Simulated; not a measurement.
# Molecular dynamics of BH3O

Input:

```yaml
crystal:
  periodic: [false, false, false]
  atoms:
    - { symbol: B, position_ang: [-0.043559, -0.068152, -0.076895] }
    - { symbol: H, position_ang: [0.135617, -0.146513, 1.109312] }
    - { symbol: O, position_ang: [0.946096, -0.369499, -0.940881] }
    - { symbol: H, position_ang: [1.760666, -0.642204, -0.511018] }
    - { symbol: H, position_ang: [-1.08732, 0.274468, -0.550418] }
basis:
  gaussian: { orbitals: def2-TZVP }
hamiltonian:
  xc: pbe0
  dispersion: d4
md:
  timestep: 0.5
  n_steps: 100
  ensemble: nvt_nose_hoover
  temperature: 300.0
  initial_velocities: maxwell_boltzmann
  seed: 480661
  nose_hoover: { tau: 1.0, chain_length: 1 }
```

Run as:

```bash
$ dft run input.yaml --threads 1 --pin off --max-ram 2048MiB --backend cpu --events-out ev --progress --plain --runs-dir out
```

It starts from a relaxed structure.

Output, in part (one step line in 2, the closing report, with atoms numbered from 0):

```
md step     0: t =     0.00 fs  T =   300.0 K  F+E_penalty+E_count = -2770.86345140 eV  E_kin = 0.116334 eV  conserved = -2770.74711740 eV  (23 SCF iters)
md step     2: t =     1.00 fs  T =   284.1 K  F+E_penalty+E_count = -2770.85602452 eV  E_kin = 0.110177 eV  conserved = -2770.74706150 eV  (27 SCF iters)
md step     4: t =     2.00 fs  T =   264.7 K  F+E_penalty+E_count = -2770.83576727 eV  E_kin = 0.102661 eV  conserved = -2770.74692605 eV  (27 SCF iters)
md step     6: t =     3.00 fs  T =   281.0 K  F+E_penalty+E_count = -2770.80689320 eV  E_kin = 0.108967 eV  conserved = -2770.74679531 eV  (27 SCF iters)
md step     8: t =     4.00 fs  T =   320.5 K  F+E_penalty+E_count = -2770.77004418 eV  E_kin = 0.124284 eV  conserved = -2770.74670005 eV  (27 SCF iters)
md step    10: t =     5.00 fs  T =   312.8 K  F+E_penalty+E_count = -2770.72472129 eV  E_kin = 0.121299 eV  conserved = -2770.74659151 eV  (27 SCF iters)
md step    12: t =     6.00 fs  T =   262.3 K  F+E_penalty+E_count = -2770.67436273 eV  E_kin = 0.101727 eV  conserved = -2770.74642160 eV  (27 SCF iters)
md step    14: t =     7.00 fs  T =   253.3 K  F+E_penalty+E_count = -2770.62205680 eV  E_kin = 0.098230 eV  conserved = -2770.74619932 eV  (27 SCF iters)
md step    16: t =     8.00 fs  T =   322.9 K  F+E_penalty+E_count = -2770.56531709 eV  E_kin = 0.125199 eV  conserved = -2770.74590123 eV  (27 SCF iters)
md step    18: t =     9.00 fs  T =   386.3 K  F+E_penalty+E_count = -2770.50575847 eV  E_kin = 0.149809 eV  conserved = -2770.74548419 eV  (27 SCF iters)
md step    20: t =    10.00 fs  T =   328.8 K  F+E_penalty+E_count = -2770.46849935 eV  E_kin = 0.127485 eV  conserved = -2770.74517831 eV  (27 SCF iters)
md step    22: t =    11.00 fs  T =   309.2 K  F+E_penalty+E_count = -2770.47726087 eV  E_kin = 0.119909 eV  conserved = -2770.74532438 eV  (27 SCF iters)
md step    24: t =    12.00 fs  T =   344.7 K  F+E_penalty+E_count = -2770.52232956 eV  E_kin = 0.133655 eV  conserved = -2770.74579084 eV  (27 SCF iters)
md step    26: t =    13.00 fs  T =   312.4 K  F+E_penalty+E_count = -2770.57465687 eV  E_kin = 0.121160 eV  conserved = -2770.74621202 eV  (27 SCF iters)
md step    28: t =    14.00 fs  T =   258.1 K  F+E_penalty+E_count = -2770.61632994 eV  E_kin = 0.100070 eV  conserved = -2770.74644550 eV  (27 SCF iters)
md step    30: t =    15.00 fs  T =   260.8 K  F+E_penalty+E_count = -2770.64948323 eV  E_kin = 0.101148 eV  conserved = -2770.74654382 eV  (27 SCF iters)
md step    32: t =    16.00 fs  T =   312.6 K  F+E_penalty+E_count = -2770.67987459 eV  E_kin = 0.121222 eV  conserved = -2770.74655756 eV  (27 SCF iters)
md step    34: t =    17.00 fs  T =   335.8 K  F+E_penalty+E_count = -2770.70997021 eV  E_kin = 0.130223 eV  conserved = -2770.74654881 eV  (27 SCF iters)
md step    36: t =    18.00 fs  T =   296.1 K  F+E_penalty+E_count = -2770.73943117 eV  E_kin = 0.114835 eV  conserved = -2770.74662056 eV  (27 SCF iters)
md step    38: t =    19.00 fs  T =   267.5 K  F+E_penalty+E_count = -2770.76612340 eV  E_kin = 0.103730 eV  conserved = -2770.74677640 eV  (27 SCF iters)
md step    40: t =    20.00 fs  T =   278.5 K  F+E_penalty+E_count = -2770.78657917 eV  E_kin = 0.107994 eV  conserved = -2770.74691039 eV  (27 SCF iters)
md step    42: t =    21.00 fs  T =   301.3 K  F+E_penalty+E_count = -2770.79722706 eV  E_kin = 0.116828 eV  conserved = -2770.74692565 eV  (27 SCF iters)
md step    44: t =    22.00 fs  T =   301.3 K  F+E_penalty+E_count = -2770.79816021 eV  E_kin = 0.116824 eV  conserved = -2770.74682929 eV  (27 SCF iters)
md step    46: t =    23.00 fs  T =   290.9 K  F+E_penalty+E_count = -2770.79521590 eV  E_kin = 0.112807 eV  conserved = -2770.74672831 eV  (27 SCF iters)
md step    48: t =    24.00 fs  T =   300.3 K  F+E_penalty+E_count = -2770.79455129 eV  E_kin = 0.116459 eV  conserved = -2770.74670805 eV  (24 SCF iters)
md step    50: t =    25.00 fs  T =   316.4 K  F+E_penalty+E_count = -2770.79726506 eV  E_kin = 0.122704 eV  conserved = -2770.74676097 eV  (27 SCF iters)
md step    52: t =    26.00 fs  T =   304.0 K  F+E_penalty+E_count = -2770.79993869 eV  E_kin = 0.117892 eV  conserved = -2770.74682418 eV  (27 SCF iters)
md step    54: t =    27.00 fs  T =   278.6 K  F+E_penalty+E_count = -2770.79912912 eV  E_kin = 0.108018 eV  conserved = -2770.74685643 eV  (27 SCF iters)
md step    56: t =    28.00 fs  T =   277.9 K  F+E_penalty+E_count = -2770.79362236 eV  E_kin = 0.107753 eV  conserved = -2770.74684098 eV  (27 SCF iters)
md step    58: t =    29.00 fs  T =   304.9 K  F+E_penalty+E_count = -2770.78367781 eV  E_kin = 0.118253 eV  conserved = -2770.74675915 eV  (27 SCF iters)
md step    60: t =    30.00 fs  T =   324.3 K  F+E_penalty+E_count = -2770.77242860 eV  E_kin = 0.125744 eV  conserved = -2770.74664711 eV  (27 SCF iters)
md step    62: t =    31.00 fs  T =   310.7 K  F+E_penalty+E_count = -2770.76587412 eV  E_kin = 0.120468 eV  conserved = -2770.74662938 eV  (27 SCF iters)
md step    64: t =    32.00 fs  T =   291.5 K  F+E_penalty+E_count = -2770.76553868 eV  E_kin = 0.113023 eV  conserved = -2770.74674804 eV  (27 SCF iters)
md step    66: t =    33.00 fs  T =   286.5 K  F+E_penalty+E_count = -2770.76507893 eV  E_kin = 0.111081 eV  conserved = -2770.74688107 eV  (42 SCF iters)
md step    68: t =    34.00 fs  T =   286.3 K  F+E_penalty+E_count = -2770.75648550 eV  E_kin = 0.111038 eV  conserved = -2770.74688631 eV  (27 SCF iters)
md step    70: t =    35.00 fs  T =   285.3 K  F+E_penalty+E_count = -2770.73705295 eV  E_kin = 0.110650 eV  conserved = -2770.74673378 eV  (27 SCF iters)
md step    72: t =    36.00 fs  T =   295.1 K  F+E_penalty+E_count = -2770.71119329 eV  E_kin = 0.114421 eV  conserved = -2770.74653736 eV  (27 SCF iters)
md step    74: t =    37.00 fs  T =   317.5 K  F+E_penalty+E_count = -2770.68585198 eV  E_kin = 0.123138 eV  conserved = -2770.74643679 eV  (27 SCF iters)
md step    76: t =    38.00 fs  T =   320.9 K  F+E_penalty+E_count = -2770.66482802 eV  E_kin = 0.124449 eV  conserved = -2770.74642924 eV  (27 SCF iters)
md step    78: t =    39.00 fs  T =   295.7 K  F+E_penalty+E_count = -2770.64832755 eV  E_kin = 0.114671 eV  conserved = -2770.74643669 eV  (27 SCF iters)
md step    80: t =    40.00 fs  T =   283.6 K  F+E_penalty+E_count = -2770.63535308 eV  E_kin = 0.109979 eV  conserved = -2770.74645369 eV  (27 SCF iters)
md step    82: t =    41.00 fs  T =   300.4 K  F+E_penalty+E_count = -2770.62312956 eV  E_kin = 0.116493 eV  conserved = -2770.74645442 eV  (27 SCF iters)
md step    84: t =    42.00 fs  T =   315.0 K  F+E_penalty+E_count = -2770.60887215 eV  E_kin = 0.122144 eV  conserved = -2770.74631947 eV  (27 SCF iters)
md step    86: t =    43.00 fs  T =   312.6 K  F+E_penalty+E_count = -2770.59842462 eV  E_kin = 0.121221 eV  conserved = -2770.74603837 eV  (27 SCF iters)
md step    88: t =    44.00 fs  T =   327.5 K  F+E_penalty+E_count = -2770.60707006 eV  E_kin = 0.126979 eV  conserved = -2770.74592411 eV  (27 SCF iters)
md step    90: t =    45.00 fs  T =   338.9 K  F+E_penalty+E_count = -2770.63964246 eV  E_kin = 0.131407 eV  conserved = -2770.74618783 eV  (28 SCF iters)
md step    92: t =    46.00 fs  T =   298.3 K  F+E_penalty+E_count = -2770.67915883 eV  E_kin = 0.115689 eV  conserved = -2770.74652363 eV  (27 SCF iters)
md step    94: t =    47.00 fs  T =   260.4 K  F+E_penalty+E_count = -2770.71115199 eV  E_kin = 0.100973 eV  conserved = -2770.74667030 eV  (27 SCF iters)
md step    96: t =    48.00 fs  T =   274.4 K  F+E_penalty+E_count = -2770.73690767 eV  E_kin = 0.106416 eV  conserved = -2770.74669385 eV  (27 SCF iters)
md step    98: t =    49.00 fs  T =   321.6 K  F+E_penalty+E_count = -2770.76112068 eV  E_kin = 0.124699 eV  conserved = -2770.74670889 eV  (24 SCF iters)
md step   100: t =    50.00 fs  T =   325.0 K  F+E_penalty+E_count = -2770.78408341 eV  E_kin = 0.126032 eV  conserved = -2770.74675577 eV  (24 SCF iters)
Total energy: -2770.78410824 eV, -101.8244378728 hartree
Atom 0 at    -0.040771    -0.046129    -0.068909 Å, force    -0.475457    -1.065039    -0.551070 eV/Å
Atom 1 at     0.085078    -0.261908     1.109507 Å, force     0.161520     0.342983    -0.021942 eV/Å
Atom 2 at     0.951011    -0.369488    -0.944767 Å, force    -0.229679     0.312548     0.355934 eV/Å
Atom 3 at     1.767630    -0.695514    -0.544139 Å, force    -0.310929     0.191573     0.009028 eV/Å
Atom 4 at    -1.151662     0.206816    -0.541460 Å, force     0.854544     0.217935     0.208051 eV/Å
Dipole moment:     0.284016    -0.076658     0.174507 e Å
```

The run went to its last step. The conserved energy stayed within 0.39 meV per atom of its start (net change 0.072 meV per atom), so the integration is sound. A run of 0.05 ps of so small a system gives no equilibrium averages.

The same pairs are bonded in the first frame and the last. Pairs count as bonded within 1.25 times the sum of covalent radii (0.12 Å more for H–H).

Last frame:

```xyz
5
Properties=species:S:1:pos:R:3
B -0.041 -0.046 -0.069
H 0.085 -0.262 1.109
O 0.951 -0.369 -0.945
H 1.768 -0.696 -0.544
H -1.152 0.207 -0.541
```

Time of the run: 99 s on 1 thread of Arm Neoverse V1 (shared host), peak memory 0.1 GiB.
